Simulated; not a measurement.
# C5H11N: geometry at several levels, part 2 of 2

Wanted for C5H11N: geometry at several levels.

Gaussian bases.

### 5 Relaxation, LDA/def2-SVP

Contents of input.yaml:

```yaml
crystal:
  periodic: [false, false, false]
  atoms:
    - { symbol: C, position_ang: [-0.62406147, -1.3338805, -0.271744] }
    - { symbol: C, position_ang: [-1.4562432, -0.14085153, 0.22366312] }
    - { symbol: C, position_ang: [-0.78922029, 1.18783939, -0.18026962] }
    - { symbol: "N", position_ang: [0.60968374, 1.30408186, 0.22939077] }
    - { symbol: C, position_ang: [1.41110294, 0.16580617, -0.21900763] }
    - { symbol: C, position_ang: [0.83789335, -1.20639659, 0.18328089] }
    - { symbol: H, position_ang: [-0.65702527, -1.36239362, -1.38575921] }
    - { symbol: H, position_ang: [-1.0633105, -2.29255298, 0.07643453] }
    - { symbol: H, position_ang: [-1.54015754, -0.1811089, 1.33473526] }
    - { symbol: H, position_ang: [-2.4933943, -0.19043965, -0.17329709] }
    - { symbol: H, position_ang: [-0.82428397, 1.28681562, -1.29116454] }
    - { symbol: H, position_ang: [-1.35570265, 2.05264337, 0.22591374] }
    - { symbol: H, position_ang: [0.65738663, 1.36765903, 1.25586794] }
    - { symbol: H, position_ang: [2.44852134, 0.28581232, 0.15922524] }
    - { symbol: H, position_ang: [1.47717183, 0.2180801, -1.33165041] }
    - { symbol: H, position_ang: [0.89345591, -1.31130076, 1.29191019] }
    - { symbol: H, position_ang: [1.45743344, -2.02528331, -0.2425992] }
basis:
  gaussian: { orbitals: def2-SVP }
hamiltonian:
  xc: lda
relax:
  f_tol: 0.004
  max_steps: 150
```

Started as:

```bash
$ dft run input.yaml --threads 4 --pin off --max-ram 10240MiB --backend cpu --events-out ev --progress --plain --runs-dir out
```

Log:

```text
Warning: RAYON_NUM_THREADS=4 ignored (pool sized by the plan → 4); use --threads N
The last accepted step is kept in <dir> (removed where the run ends without a failure and the disk answers)
Engine: dft, x86_64-unknown-linux-gnu
Functional definition: SPW92
  exchange = slater_x
  correlation = pw_c
1600 factors; their error is unknown
mean field evaluation 1: about -6770.6487 eV, gradient 7.9e1 eV
mean field evaluation 2: about -6735.7834 eV, gradient 1.4e2 eV
mean field evaluation 4: about -6786.8037 eV, gradient 9.5e0 eV
mean field evaluation 8: about -6786.9748 eV, gradient 3.0e-1 eV
mean field evaluation 16: about -6786.8823 eV, gradient 3.9e-3 eV
mean field -6786.88226660 eV, -249.4133229835 hartree, gradient 4.1e-5 eV, S^2 0.000000; 0 other end points of the search recorded, 0 dependent functions left out
the calculation of the forces begins
reference -6786.88229796 eV, -249.4133241359 hartree; 24, 24 occupied and 115, 115 virtual orbitals, 1600 factors
relax step   1: F+E_penalty+E_count = -6786.88226660 eV  Δ(F+E_penalty+E_count) = +0.000e0 eV  max|allowed force component| = 5.930e-1 eV/Å  Δτ_max = 0.0000 Å  (30 SCF iters, accepted)
these checks for a lower state are left out or cut short: starts, cluster_reference, orbital_swaps, neighbouring_geometries, increment
1600 factors; their error is unknown
mean field -6786.91203818 eV, -249.4144170688 hartree, gradient 2.7e-5 eV, S^2 0.000000; 0 other end points of the search recorded, 0 dependent functions left out
the calculation of the forces begins
reference -6786.91206936 eV, -249.4144182149 hartree; 24, 24 occupied and 115, 115 virtual orbitals, 1600 factors
relax step   2: F+E_penalty+E_count = -6786.91203818 eV  Δ(F+E_penalty+E_count) = -2.977e-2 eV  max|allowed force component| = 2.844e-1 eV/Å  Δτ_max = 0.0252 Å  (29 SCF iters, accepted)
these checks for a lower state are left out or cut short: starts, cluster_reference, orbital_swaps, neighbouring_geometries, increment
1600 factors; their error is unknown
mean field evaluation 32: about -6786.9182 eV, gradient 3.3e-3 eV
mean field -6786.91821016 eV, -249.4146438850 hartree, gradient 2.6e-5 eV, S^2 0.000000; 0 other end points of the search recorded, 0 dependent functions left out
the calculation of the forces begins
reference -6786.91824128 eV, -249.4146450287 hartree; 24, 24 occupied and 115, 115 virtual orbitals, 1600 factors
relax step   3: F+E_penalty+E_count = -6786.91821016 eV  Δ(F+E_penalty+E_count) = -6.172e-3 eV  max|allowed force component| = 4.752e-2 eV/Å  Δτ_max = 0.0151 Å  (29 SCF iters, accepted)
these checks for a lower state are left out or cut short: starts, cluster_reference, orbital_swaps, neighbouring_geometries, increment
1600 factors; their error is unknown
mean field -6786.91845970 eV, -249.4146530554 hartree, gradient 2.6e-5 eV, S^2 0.000000; 0 other end points of the search recorded, 0 dependent functions left out
the calculation of the forces begins
reference -6786.91849084 eV, -249.4146541997 hartree; 24, 24 occupied and 115, 115 virtual orbitals, 1600 factors
relax step   4: F+E_penalty+E_count = -6786.91845970 eV  Δ(F+E_penalty+E_count) = -2.495e-4 eV  max|allowed force component| = 2.601e-2 eV/Å  Δτ_max = 0.0064 Å  (30 SCF iters, accepted)
these checks for a lower state are left out or cut short: starts, cluster_reference, orbital_swaps, neighbouring_geometries, increment
1600 factors; their error is unknown
mean field -6786.91857839 eV, -249.4146574170 hartree, gradient 2.6e-5 eV, S^2 0.000000; 0 other end points of the search recorded, 0 dependent functions left out
the calculation of the forces begins
reference -6786.91860956 eV, -249.4146585625 hartree; 24, 24 occupied and 115, 115 virtual orbitals, 1600 factors
relax step   5: F+E_penalty+E_count = -6786.91857839 eV  Δ(F+E_penalty+E_count) = -1.187e-4 eV  max|allowed force component| = 1.033e-2 eV/Å  Δτ_max = 0.0141 Å  (29 SCF iters, accepted)
these checks for a lower state are left out or cut short: starts, cluster_reference, orbital_swaps, neighbouring_geometries, increment
1600 factors; their error is unknown
mean field -6786.91859014 eV, -249.4146578490 hartree, gradient 2.6e-5 eV, S^2 0.000000; 0 other end points of the search recorded, 0 dependent functions left out
the calculation of the forces begins
reference -6786.91862131 eV, -249.4146589945 hartree; 24, 24 occupied and 115, 115 virtual orbitals, 1600 factors
relax step   6: F+E_penalty+E_count = -6786.91859014 eV  Δ(F+E_penalty+E_count) = -1.175e-5 eV  max|allowed force component| = 2.944e-3 eV/Å  Δτ_max = 0.0019 Å  (30 SCF iters, accepted)
1600 factors; their error is unknown
mean field evaluation 64: about -6730.4011 eV, gradient 1.5e2 eV
mean field -6786.91859014 eV, -249.4146578490 hartree, gradient 2.6e-5 eV, S^2 0.000000; 1 other end points of the search recorded, 0 dependent functions left out
the calculation of the forces begins
reference -6786.91862131 eV, -249.4146589945 hartree; 24, 24 occupied and 115, 115 virtual orbitals, 1600 factors
Total energy: -6786.91862131 eV, -249.4146589945 hartree
Atom 0 at    -0.616851    -1.318049    -0.274467 Å, force     0.000562     0.001159     0.001412 eV/Å
Atom 1 at    -1.439498    -0.143491     0.224298 Å, force     0.000164    -0.000204    -0.001002 eV/Å
Atom 2 at    -0.780262     1.169372    -0.174348 Å, force    -0.000631    -0.000641    -0.000384 eV/Å
Atom 3 at     0.598704     1.280265     0.229659 Å, force     0.000760     0.001535     0.002944 eV/Å
Atom 4 at     1.391411     0.160813    -0.212506 Å, force    -0.000096    -0.000892    -0.000390 eV/Å
Atom 5 at     0.825148    -1.195227     0.184508 Å, force    -0.000289     0.000007    -0.000991 eV/Å
Atom 6 at    -0.638861    -1.323163    -1.391995 Å, force    -0.000060    -0.000107    -0.000597 eV/Å
Atom 7 at    -1.060568    -2.285714     0.048897 Å, force     0.000105     0.000244    -0.000521 eV/Å
Atom 8 at    -1.509205    -0.187063     1.338625 Å, force    -0.000294     0.000181     0.000625 eV/Å
Atom 9 at    -2.484047    -0.190702    -0.159523 Å, force     0.000365    -0.000149    -0.000265 eV/Å
Atom 10 at    -0.814751     1.257853    -1.289933 Å, force    -0.000677    -0.000545     0.000285 eV/Å
Atom 11 at    -1.351288     2.040498     0.218548 Å, force     0.000210     0.000051    -0.000084 eV/Å
Atom 12 at     0.663505     1.381093     1.252707 Å, force    -0.000039    -0.000029    -0.001586 eV/Å
Atom 13 at     2.436342     0.281465     0.151997 Å, force    -0.000099     0.000193    -0.000080 eV/Å
Atom 14 at     1.448994     0.206535    -1.329709 Å, force     0.000029    -0.000873     0.000274 eV/Å
Atom 15 at     0.869010    -1.291541     1.296840 Å, force     0.000346    -0.000117     0.000613 eV/Å
Atom 16 at     1.451466    -2.018416    -0.228668 Å, force    -0.000356     0.000187    -0.000254 eV/Å
Dipole moment:    -0.063295    -0.141328     0.133163 e Å
```

Wall time 5.8 s (4 threads of Intel Xeon Platinum 8488C (Sapphire Rapids), shared host); peak memory 0.21 GiB.

The steps of the relaxation:

| step | energy from step 1 (eV) | largest force component (eV/Å) |
| --- | --- | --- |
| 1 | 0.0000 | 0.5930 |
| 2 | -0.0298 | 0.2844 |
| 3 | -0.0359 | 0.0475 |
| 4 | -0.0362 | 0.0260 |
| 5 | -0.0363 | 0.0103 |
| 6 | -0.0363 | 0.0029 |

Step 1 is the start.

Before: Bond lengths (14 of 17 bonds, heavy atoms first): C1–C2 1.537 Å, C2–C3 1.541 Å, C3–N4 1.462 Å, N4–C5 1.463 Å, C1–C6 1.536 Å, C5–C6 1.541 Å, C1–H7 1.115 Å, C1–H8 1.111 Å, C2–H9 1.115 Å, C2–H10 1.112 Å, C3–H11 1.116 Å, C3–H12 1.111 Å, N4–H13 1.030 Å, C5–H14 1.111 Å. Angles (14 of 33 angles, heavy atoms first): C1–C2–C3 110.5°, C2–C1–C6 110.8°, C2–C3–N4 114.2°, C3–N4–C5 112.1°, N4–C5–C6 114.2°, C1–C6–C5 110.5°, C1–C2–H9 109.5°, C1–C2–H10 110.8°, C3–C2–H9 109.0°, C3–C2–H10 110.4°, C2–C1–H7 109.0°, C2–C1–H8 110.8°, C6–C1–H7 109.0°, C6–C1–H8 110.8°.

After: Bond lengths (14 of 17 bonds, heavy atoms first): C1–C2 1.518 Å, C2–C3 1.522 Å, C3–N4 1.441 Å, N4–C5 1.441 Å, C1–C6 1.518 Å, C5–C6 1.522 Å, C1–H7 1.118 Å, C1–H8 1.113 Å, C2–H9 1.117 Å, C2–H10 1.114 Å, C3–H11 1.120 Å, C3–H12 1.113 Å, N4–H13 1.030 Å, C5–H14 1.113 Å. Angles (14 of 33 angles, heavy atoms first): C1–C2–C3 110.3°, C2–C1–C6 110.7°, C2–C3–N4 114.0°, C3–N4–C5 112.4°, N4–C5–C6 114.0°, C1–C6–C5 110.3°, C1–C2–H9 109.3°, C1–C2–H10 111.2°, C3–C2–H9 108.8°, C3–C2–H10 110.6°, C2–C1–H7 108.7°, C2–C1–H8 111.2°, C6–C1–H7 108.7°, C6–C1–H8 111.2°.

### 6 Relaxation, PBE-D4/def2-SVP

Edit input.yaml of step 5 so:

```diff
@@ -23,3 +23,4 @@
 hamiltonian:
-  xc: lda
+  xc: pbe
+  dispersion: d4
 relax:
```

Started as:

```bash
$ dft run input.yaml --threads 4 --pin off --max-ram 10240MiB --backend cpu --events-out ev --progress --plain --runs-dir out
```

Log:

```text
Warning: RAYON_NUM_THREADS=4 ignored (pool sized by the plan → 4); use --threads N
[... 2 set-up lines as earlier in the session ...]
Functional definition: PBE
  parameter kappa = 0.804
  parameter beta = 0.06672455060314922
  exchange = pbe_x(kappa = kappa, mu = beta*pi^2/3)
  correlation = pbe_c(beta = beta)
1600 factors; their error is unknown
mean field evaluation 1: about -6825.9807 eV, gradient 7.4e1 eV
mean field evaluation 2: about -6796.9426 eV, gradient 1.3e2 eV
mean field evaluation 4: about -6840.2932 eV, gradient 8.1e0 eV
mean field evaluation 8: about -6840.4109 eV, gradient 2.7e-1 eV
mean field evaluation 16: about -6840.3153 eV, gradient 4.1e-3 eV
mean field -6840.31533161 eV, -251.3769519045 hartree, gradient 3.9e-5 eV, S^2 0.000000; 0 other end points of the search recorded, 0 dependent functions left out
the calculation of the forces begins
reference -6840.31536533 eV, -251.3769531437 hartree; 24, 24 occupied and 115, 115 virtual orbitals, 1600 factors
relax step   1: F+E_penalty+E_count = -6840.68988880 eV  Δ(F+E_penalty+E_count) = +0.000e0 eV  max|allowed force component| = 2.929e-2 eV/Å  Δτ_max = 0.0000 Å  (29 SCF iters, accepted)
these checks for a lower state are left out or cut short: starts, cluster_reference, orbital_swaps, neighbouring_geometries, increment
1600 factors; their error is unknown
mean field -6840.31562092 eV, -251.3769625362 hartree, gradient 2.7e-5 eV, S^2 0.000000; 0 other end points of the search recorded, 0 dependent functions left out
the calculation of the forces begins
reference -6840.31565464 eV, -251.3769637756 hartree; 24, 24 occupied and 115, 115 virtual orbitals, 1600 factors
relax step   2: F+E_penalty+E_count = -6840.69011701 eV  Δ(F+E_penalty+E_count) = -2.282e-4 eV  max|allowed force component| = 1.321e-2 eV/Å  Δτ_max = 0.0053 Å  (29 SCF iters, accepted)
these checks for a lower state are left out or cut short: starts, cluster_reference, orbital_swaps, neighbouring_geometries, increment
1600 factors; their error is unknown
mean field evaluation 32: about -6840.3156 eV, gradient 3.7e-3 eV
mean field -6840.31562918 eV, -251.3769628400 hartree, gradient 2.7e-5 eV, S^2 0.000000; 0 other end points of the search recorded, 0 dependent functions left out
the calculation of the forces begins
reference -6840.31566291 eV, -251.3769640793 hartree; 24, 24 occupied and 115, 115 virtual orbitals, 1600 factors
relax step   3: F+E_penalty+E_count = -6840.69015792 eV  Δ(F+E_penalty+E_count) = -4.091e-5 eV  max|allowed force component| = 7.487e-3 eV/Å  Δτ_max = 0.0025 Å  (30 SCF iters, accepted)
these checks for a lower state are left out or cut short: starts, cluster_reference, orbital_swaps, neighbouring_geometries, increment
1600 factors; their error is unknown
mean field -6840.31564482 eV, -251.3769634145 hartree, gradient 2.7e-5 eV, S^2 0.000000; 0 other end points of the search recorded, 0 dependent functions left out
the calculation of the forces begins
reference -6840.31567854 eV, -251.3769646539 hartree; 24, 24 occupied and 115, 115 virtual orbitals, 1600 factors
relax step   4: F+E_penalty+E_count = -6840.69017129 eV  Δ(F+E_penalty+E_count) = -1.337e-5 eV  max|allowed force component| = 1.289e-3 eV/Å  Δτ_max = 0.0033 Å  (31 SCF iters, accepted)
1600 factors; their error is unknown
mean field evaluation 64: about -6840.3156 eV, gradient 4.1e-3 eV
mean field -6840.31564482 eV, -251.3769634145 hartree, gradient 2.7e-5 eV, S^2 0.000000; 1 other end points of the search recorded, 0 dependent functions left out
the calculation of the forces begins
reference -6840.31567854 eV, -251.3769646539 hartree; 24, 24 occupied and 115, 115 virtual orbitals, 1600 factors
Total energy: -6840.69020501 eV, -251.3907282479 hartree
Atom 0 at    -0.624213    -1.333998    -0.271711 Å, force     0.000591     0.001140     0.000591 eV/Å
Atom 1 at    -1.456277    -0.141570     0.222811 Å, force     0.000022    -0.000127    -0.000176 eV/Å
Atom 2 at    -0.790494     1.187252    -0.179181 Å, force     0.000949    -0.000353    -0.000562 eV/Å
Atom 3 at     0.609662     1.304025     0.225136 Å, force    -0.000331    -0.000647     0.001289 eV/Å
Atom 4 at     1.411531     0.164600    -0.217876 Å, force    -0.000946     0.000548    -0.000597 eV/Å
Atom 5 at     0.837388    -1.206776     0.182510 Å, force    -0.000112    -0.000159    -0.000265 eV/Å
Atom 6 at    -0.656282    -1.360913    -1.385175 Å, force    -0.000055    -0.000171    -0.000526 eV/Å
Atom 7 at    -1.063623    -2.293242     0.074204 Å, force    -0.000190    -0.000461     0.000089 eV/Å
Atom 8 at    -1.539746    -0.182734     1.333157 Å, force     0.000054    -0.000006     0.000342 eV/Å
Atom 9 at    -2.493836    -0.190739    -0.172997 Å, force    -0.000615    -0.000357    -0.000205 eV/Å
Atom 10 at    -0.830690     1.288219    -1.289085 Å, force    -0.000196     0.000302    -0.000108 eV/Å
Atom 11 at    -1.354430     2.051725     0.230796 Å, force    -0.000101     0.000077     0.000318 eV/Å
Atom 12 at     0.661245     1.376303     1.250056 Å, force     0.000403     0.000963    -0.000608 eV/Å
Atom 13 at     2.447298     0.286144     0.163999 Å, force     0.000170    -0.000046     0.000311 eV/Å
Atom 14 at     1.482501     0.213945    -1.329734 Å, force     0.000340     0.000035    -0.000059 eV/Å
Atom 15 at     0.891852    -1.311986     1.290432 Å, force    -0.000060     0.000009     0.000399 eV/Å
Atom 16 at     1.457366    -2.025725    -0.242411 Å, force     0.000076    -0.000747    -0.000231 eV/Å
Dipole moment:    -0.068864    -0.152920     0.122534 e Å
```

It took 6.1 s on 4 threads of Intel Xeon Platinum 8488C (Sapphire Rapids), shared host; peak memory 0.21 GiB.

The steps of the relaxation:

```
step  E - E(step 1) (eV)  largest force component (eV/Å)
   1              0.0000                          0.0293
   2             -0.0002                          0.0132
   3             -0.0003                          0.0075
   4             -0.0003                          0.0013
```

Step 1 is the start.

Before: Bond lengths (14 of 17 bonds, heavy atoms first): C1–C2 1.537 Å, C2–C3 1.541 Å, C3–N4 1.462 Å, N4–C5 1.463 Å, C1–C6 1.536 Å, C5–C6 1.541 Å, C1–H7 1.115 Å, C1–H8 1.111 Å, C2–H9 1.115 Å, C2–H10 1.112 Å, C3–H11 1.116 Å, C3–H12 1.111 Å, N4–H13 1.030 Å, C5–H14 1.111 Å. Angles (14 of 33 angles, heavy atoms first): C1–C2–C3 110.5°, C2–C1–C6 110.8°, C2–C3–N4 114.2°, C3–N4–C5 112.1°, N4–C5–C6 114.2°, C1–C6–C5 110.5°, C1–C2–H9 109.5°, C1–C2–H10 110.8°, C3–C2–H9 109.0°, C3–C2–H10 110.4°, C2–C1–H7 109.0°, C2–C1–H8 110.8°, C6–C1–H7 109.0°, C6–C1–H8 110.8°.

After: Bond lengths (14 of 17 bonds, heavy atoms first): C1–C2 1.536 Å, C2–C3 1.540 Å, C3–N4 1.462 Å, N4–C5 1.462 Å, C1–C6 1.536 Å, C5–C6 1.540 Å, C1–H7 1.114 Å, C1–H8 1.110 Å, C2–H9 1.114 Å, C2–H10 1.112 Å, C3–H11 1.115 Å, C3–H12 1.111 Å, N4–H13 1.029 Å, C5–H14 1.111 Å. Angles (14 of 33 angles, heavy atoms first): C1–C2–C3 110.6°, C2–C1–C6 110.9°, C2–C3–N4 114.3°, C3–N4–C5 112.3°, N4–C5–C6 114.3°, C1–C6–C5 110.6°, C1–C2–H9 109.4°, C1–C2–H10 110.9°, C3–C2–H9 108.9°, C3–C2–H10 110.4°, C2–C1–H7 109.0°, C2–C1–H8 110.9°, C6–C1–H7 109.0°, C6–C1–H8 110.9°.

### 7 The levels compared

| level | C1–C2 (Å) | C1–C6 (Å) | C2–C3 (Å) | rotational constants (MHz) | dipole (D) | CPU time |
| --- | --- | --- | --- | --- | --- | --- |
| HF/STO-3G | 1.5435 | 1.5435 | 1.5491 | 4440.3, 4326.9, 2498.6 | 1.45 | 9.5 s |
| HF/6-31G* | 1.5321 | 1.5321 | 1.5322 | 4521.6, 4432.4, 2546.7 | 1.28 | 28 s |
| LDA/def2-SVP | 1.5183 | 1.5183 | 1.5222 | 4561.1, 4461.3, 2579.7 | 0.98 | 20 s |
| PBE-D4/def2-SVP | 1.5358 | 1.5358 | 1.5397 | 4467.1, 4363.6, 2516.2 | 1.00 | 22 s |

Constants are for the commonest isotopes at the equilibrium geometry; times are CPU times of the relaxations.

### 8 What came out

The summary covers parts 1 to 2.

| quantity | value |
| --- | --- |
| C1–C2 at PBE-D4/def2-SVP | 1.536 Å |
| C1–C6 at PBE-D4/def2-SVP | 1.536 Å |
| C2–C3 at PBE-D4/def2-SVP | 1.540 Å |

The C1–C2 distance spreads over 0.025 Å, from LDA/def2-SVP (shortest) to HF/STO-3G.
